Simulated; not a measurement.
# Lattice constants (Å) in related cells

A. Ge (diamond, Fd-3m)
B. GaAs (zinc blende, F-43m)
C. ZnSe (zinc blende, F-43m)

Computed with an electronic-structure code (plane waves, PAW), the program's default PAW set. Each column's cells are at rest at that level. No structure search was made; lower ones may exist. Distinct lengths of the conventional cell; for sheets those of the run's cell.

```
cell    PBE
----  -----
A     5.760
B     5.746
C     5.732
```

With PBE the first length is lowest for C and highest for A.

The program is an electronic-structure code.
